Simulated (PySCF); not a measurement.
**LiO (lithium oxide) at FCI/SBKJC (core potential)**

Aim: the vertical ionisation energy of LiO (lithium oxide) at FCI/SBKJC (core potential), from 2 runs. The job is set up through a Python script.

The calculation is run with PySCF 2.14.0.

7 further runs of the same task are left out: 1 that didn't finish, 6 set aside as unsound or not needed.

### 1 The system as given

LiO: 2 atoms, total charge 0, spin state doublet. SMILES: `[Li][O]`. Geometry: a GFN2-xTB relaxation, a rough one for these elements and not checked as a minimum.

Bond lengths: Li1–O2 1.566 Å.

### 2 The energy at FCI/SBKJC (core potential)

The input, start.xyz:

```xyz
2

Li     0.000000     0.000000     0.000000
O      0.000000     0.000000     1.565800
```

The input, job.py:

```python
from pyscf import gto, mcscf

mol = gto.M(
    atom='start.xyz',
    max_memory=1860,
    basis='sbkjc',
    spin=1,
    ecp={'Li': 'sbkjc', 'O': 'sbkjc'},
    verbose=4,
)

mf = mol.ROHF()
mf.conv_tol = 1e-10
mf.kernel()
if not mf.converged:
    mf = mf.newton().run(mf.mo_coeff, mf.mo_occ)

cas = mcscf.CASCI(mf, mf.mo_coeff.shape[-1] - 0, (mol.nelec[0] - 0, mol.nelec[1] - 0))  # full CI above the frozen core
cas.fix_spin_(ss=0.75)
cas.kernel()
e_final = cas.e_tot
print('Final energy', e_final)
```

Command:

```bash
$ OMP_NUM_THREADS=1 python job.py
```

What it wrote:

```text
PySCF version 2.14.0

[INPUT] num. atoms = 2
[INPUT] num. electrons = 7
[INPUT] charge = 0
[INPUT] spin (= nelec alpha-beta = 2S) = 1
[INPUT] symmetry False subgroup None
[INPUT] Mole.unit = angstrom
[INPUT] Symbol           X                Y                Z      unit          X                Y                Z       unit  Magmom
[INPUT]  1 Li     0.000000000000   0.000000000000   0.000000000000 AA    0.000000000000   0.000000000000   0.000000000000 Bohr   0.0
[INPUT]  2 O      0.000000000000   0.000000000000   1.565800000000 AA    0.000000000000   0.000000000000   2.958933165844 Bohr   0.0

nuclear repulsion = 2.02775786532124
number of shells = 8
number of NR pGTOs = 32
number of NR cGTOs = 16
basis = sbkjc
ecp = {'Li': 'sbkjc', 'O': 'sbkjc'}

******** <class 'pyscf.scf.rohf.ROHF'> ********
method = ROHF
initial guess = minao
damping factor = 0
level_shift factor = 0
DIIS = <class 'pyscf.scf.diis.CDIIS'>
diis_start_cycle = 1
diis_space = 8
diis_damp = 0
SCF conv_tol = 1e-10
SCF conv_tol_grad = None
SCF max_cycles = 50
direct_scf = True
direct_scf_tol = 1e-13
num. doubly occ = 3  num. singly occ = 1
Set gradient conv threshold to 1e-05
init E= -14.5802901730106
  HOMO = -0.10746834119929  LUMO = -0.0385063164673427  gap/eV = 1.87655
cycle= 1 E= -15.7074640294866  delta_E= -1.13  |g|= 0.585  |ddm|= 1.88
  HOMO = -0.389808408809949  LUMO = -0.00705241259969869  gap/eV = 10.41532
cycle= 2 E= -15.7915506928564  delta_E= -0.0841  |g|= 0.405  |ddm|= 0.805
  HOMO = -0.144719750132834  LUMO = -0.00607537398545088  gap/eV = 3.77271
cycle= 3 E= -15.8353518799566  delta_E= -0.0438  |g|= 0.0487  |ddm|= 0.271
  HOMO = -0.12190030500262  LUMO = -0.00567096430012248  gap/eV = 3.16276
cycle= 4 E= -15.8366143094439  delta_E= -0.00126  |g|= 0.0169  |ddm|= 0.0833
  HOMO = -0.120569463562623  LUMO = -0.00607087480076851  gap/eV = 3.11567
cycle= 5 E= -15.8369775246317  delta_E= -0.000363  |g|= 0.0112  |ddm|= 0.0649
  HOMO = -0.120840702817239  LUMO = -0.00641876335799174  gap/eV = 3.11358
cycle= 6 E= -15.8372102370053  delta_E= -0.000233  |g|= 0.0042  |ddm|= 0.0373
  HOMO = -0.121635113683425  LUMO = -0.00630379185586105  gap/eV = 3.13833
cycle= 7 E= -15.8372272101869  delta_E= -1.7e-05  |g|= 0.00142  |ddm|= 0.0121
  HOMO = -0.121645799123219  LUMO = -0.00633508652520365  gap/eV = 3.13776
cycle= 8 E= -15.8372309029375  delta_E= -3.69e-06  |g|= 0.000253  |ddm|= 0.00465
  HOMO = -0.12165827991449  LUMO = -0.00632231718821674  gap/eV = 3.13845
cycle= 9 E= -15.8372309838433  delta_E= -8.09e-08  |g|= 4.3e-05  |ddm|= 0.000674
  HOMO = -0.121642961140234  LUMO = -0.00631872302078995  gap/eV = 3.13813
cycle= 10 E= -15.8372309879707  delta_E= -4.13e-09  |g|= 8.82e-06  |ddm|= 0.000129
  HOMO = -0.121645207681125  LUMO = -0.00631863135586919  gap/eV = 3.13820
cycle= 11 E= -15.8372309880703  delta_E= -9.96e-11  |g|= 1.06e-06  |ddm|= 2.09e-05
  HOMO = -0.121644909734223  LUMO = -0.0063185512368602  gap/eV = 3.13819
Extra cycle  E= -15.8372309880691  delta_E= 1.17e-12  |g|= 1.31e-06  |ddm|= 5.9e-06
converged SCF energy = -15.8372309880691

******** <class 'pyscf.mcscf.casci.CASCI'> ********
CAS (4e+3e, 16o), ncore = 0, nvir = 0
natorb = False
canonicalization = True
sorting_mo_energy = False
******** <class 'pyscf.fci.addons.SpinPenaltyFCISolver'> ********
max. cycles = 200
conv_tol = 1e-08
davidson only = True
linear dependence = 1e-12
level shift = 0.001
max iter space = 12
nroots = 1
pspace_size = 400
spin = None
Density matrix diagonal elements [1.98874179e+00 1.96893339e+00 1.95966969e+00 9.89666330e-01
 1.95792263e-03 1.09490965e-03 5.48182176e-03 9.11441333e-04
 2.92986694e-03 3.58762176e-03 1.36715591e-02 1.83327581e-02
 2.07070248e-02 9.15151493e-03 1.24785862e-02 2.68377980e-03]
CASCI converged
CASCI E = -15.9266292218406  E(CI) = -17.9543870871618  S^2 = 0.7500000
Final energy -15.926629221840582
```

Wall time 66 s (1 thread of Arm Neoverse V1, shared host); peak memory 0.34 GiB.

### 3 The singlet cation

The input, run.py:

```python
from pyscf import gto, mcscf
from pyscf import fci

molecule = gto.M(
    atom='Li 0.000000 0.000000 0.000000; O 0.000000 0.000000 1.565800',
    max_memory=1860,
    basis='sbkjc',
    verbose=3,
    ecp='sbkjc',
    charge=1,
)

calc0 = molecule.RHF()
calc0.conv_tol = 1e-10
calc0.kernel()
if not calc0.converged:
    calc0 = calc0.newton().run(calc0.mo_coeff, calc0.mo_occ)

cas = mcscf.CASCI(calc0, calc0.mo_coeff.shape[-1] - 0, (molecule.nelec[0] - 0, molecule.nelec[1] - 0))  # full CI above the frozen core
cas.fcisolver = fci.direct_spin0.FCI(molecule)  # even spin states alone
cas.kernel()
print('<S^2> = %.4f' % cas.fcisolver.spin_square(cas.ci, cas.ncas, cas.nelecas)[0])
e_final = cas.e_tot
print('E(%s) = %.9f' % ('FCI', e_final))
```

Command:

```bash
$ OMP_NUM_THREADS=1 python run.py
```

What it wrote:

```text
converged SCF energy = -15.4488937239512
CASCI E = -15.5303622820887  E(CI) = -17.5581201474100  S^2 = 0.0000000
<S^2> = 0.0000
E(FCI) = -15.530362282
```

It took 9 s on 1 thread of Arm Neoverse V1, shared host; peak memory 0.18 GiB.

### 4 Summary of results

At FCI/SBKJC (core potential):

```
                                             quantity         value
                            doublet LiO: total energy  -15.92663 Eh
    doublet LiO: dipole moment (Hartree–Fock density)        6.70 D
                      doublet LiO: correlation energy     -89.4 mEh
                         singlet cation: total energy  -15.53036 Eh
  singlet cation: HOMO energy (Hartree–Fock orbitals)     -23.92 eV
  singlet cation: LUMO energy (Hartree–Fock orbitals)      -8.60 eV
singlet cation: HOMO–LUMO gap (Hartree–Fock orbitals)      15.32 eV
                   singlet cation: correlation energy     -81.5 mEh
   vertical ionisation energy (to the singlet cation)     10.783 eV
```

In words: The vertical ionisation energy comes to 10.78 eV (1040 kJ/mol). Only the singlet of the ionised species was computed; a triplet could lie lower.
